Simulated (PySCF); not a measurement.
# BNH3 (SMILES B[NH]) at NEVPT2(9,9)/cc-pVDZ (max memory mb 1860)

Aim: the vertical ionisation energy of BNH3 at NEVPT2(9,9)/cc-pVDZ (max memory mb 1860), from 2 runs. Input form: a Python script.

The calculation is run with PySCF 2.14.0.

### 1 The structure to begin with

The species is BNH3 (5 atoms), meant as a doublet with charge 0. As SMILES, `B[NH]`. The coordinates come from a PBE0-D4/def2-TZVP relaxation. This is one conformer, not always the lowest.

Bond lengths: B1–N2 1.329 Å, B1–H3 1.210 Å, B1–H4 1.204 Å, N2–H5 0.999 Å. Angles: B1–N2–H5 163.9°, N2–B1–H3 118.8°, N2–B1–H4 121.2°, H3–B1–H4 119.9°.

### 2 The energy at NEVPT2(9,9)/cc-pVDZ (max memory mb 1860)

Contents of input.py:

```python
import numpy
from pyscf import gto, scf, mp, mcscf, mrpt

molecule = gto.M(
    atom='''
B     -0.587327    -0.699388    -0.173099
N      1.003823     1.238149    -0.037417
H     -0.783858    -2.092683     1.629889
H     -1.821885    -1.083002    -2.044495
H      2.283545     2.497651     0.546698
''',
    verbose=4,
    max_memory=1860,
    spin=1,
    charge=0,
    basis='cc-pvdz',
    unit='bohr',
)

hf = molecule.ROHF()
hf.conv_tol = 1e-10
hf.kernel()
if not hf.converged:
    hf = hf.newton().run(hf.mo_coeff, hf.mo_occ)

pt = mp.MP2(scf.addons.convert_to_uhf(hf)).run()
noons, natorbs = mcscf.addons.make_natural_orbitals(pt)
print('natural occupations', numpy.round(noons[:40], 4))
cas = mcscf.CASSCF(hf, 9, 9)
cas.fix_spin_(ss=0.75)
cas.natorb = True
cas.kernel(natorbs)
e_pt2 = mrpt.NEVPT(cas).kernel()
e_tot = cas.e_tot + e_pt2
print(f'total energy: {e_tot:.8f} hartree')
```

Run with:

```console
$ OMP_NUM_THREADS=1 python input.py
```

The log of the run:

```text
PySCF version 2.14.0

[... 61 lines left out ...]
converged SCF energy = -80.8411587340707
[... 37 lines left out ...]
sorting_mo_energy = False
[... 32 lines left out ...]
1-step CASSCF converged in   9 macro (135 JK  30 micro) steps
[... 3 lines left out ...]
Natural orbital (expansion on meta-Lowdin AOs) in CAS space
[... 26 lines left out ...]
CASSCF energy = -80.9383927181030
[... 7 lines left out ...]
Natural orbital (expansion on meta-Lowdin AOs) in CAS space
[... 34 lines left out ...]
Nevpt2 Energy = -0.139993685701350
total energy: -81.07838640 hartree
```

Run time: 11 s. Hardware: 1 thread of Arm Neoverse V1, shared host; peak memory 0.15 GiB.

### 3 The singlet cation

Contents of calc.py:

```python
import numpy
from pyscf import gto, scf, mp, mcscf, mrpt

mol = gto.Mole()
mol.atom = '''
B     -0.310800    -0.370100    -0.091600
N      0.531200     0.655200    -0.019800
H     -0.414800    -1.107400     0.862500
H     -0.964100    -0.573100    -1.081900
H      1.208400     1.321700     0.289300
'''
mol.max_memory = 1860
mol.basis = 'cc-pvdz'
mol.verbose = 4
mol.charge = 1
mol.build()

mf = mol.RHF()
mf.conv_tol = 1e-10
mf.kernel()
if not mf.converged:
    mf = mf.newton().run(mf.mo_coeff, mf.mo_occ)

pt = mp.MP2(scf.addons.convert_to_uhf(mf)).run()
noons, natorbs = mcscf.addons.make_natural_orbitals(pt)
print('natural occupations', numpy.round(noons[:40], 4))
cas = mcscf.CASSCF(mf, 9, 8)
cas.fix_spin_(ss=0.0)
cas.natorb = True
cas.kernel(natorbs)
e_pt2 = mrpt.NEVPT(cas).kernel()
energy = cas.e_tot + e_pt2
print('Final energy', energy)
```

Run with:

```console
$ OMP_NUM_THREADS=1 python calc.py
```

The log of the run:

```text
PySCF version 2.14.0

[... 61 lines left out ...]
converged SCF energy = -80.4600263502435
[... 37 lines left out ...]
sorting_mo_energy = False
[... 34 lines left out ...]
1-step CASSCF converged in  10 macro (150 JK  35 micro) steps
[... 3 lines left out ...]
Natural orbital (expansion on meta-Lowdin AOs) in CAS space
[... 24 lines left out ...]
CASSCF energy = -80.5873691862281
[... 7 lines left out ...]
Natural orbital (expansion on meta-Lowdin AOs) in CAS space
[... 32 lines left out ...]
Nevpt2 Energy = -0.123921697566214
Final energy -80.71129088379432
```

Wall time 12 s (1 thread of Arm Neoverse V1, shared host); peak memory 0.15 GiB.

### 4 Results

At NEVPT2(9,9)/cc-pVDZ (max memory mb 1860):

```
                                             quantity         value
                           doublet BNH3: total energy  -81.07839 Eh
   doublet BNH3: dipole moment (Hartree–Fock density)        1.83 D
                         singlet cation: total energy  -80.71129 Eh
  singlet cation: HOMO energy (Hartree–Fock orbitals)     -21.62 eV
  singlet cation: LUMO energy (Hartree–Fock orbitals)      -8.58 eV
singlet cation: HOMO–LUMO gap (Hartree–Fock orbitals)      13.04 eV
   vertical ionisation energy (to the singlet cation)      9.989 eV
```

In words: The vertical ionisation energy comes to 9.99 eV (230 kcal/mol). Only the singlet of the ionised species was computed; a triplet could lie lower. Mulliken charges (singlet cation) of the mean-field density run from +0.09 on B1 to +0.30 on N2.
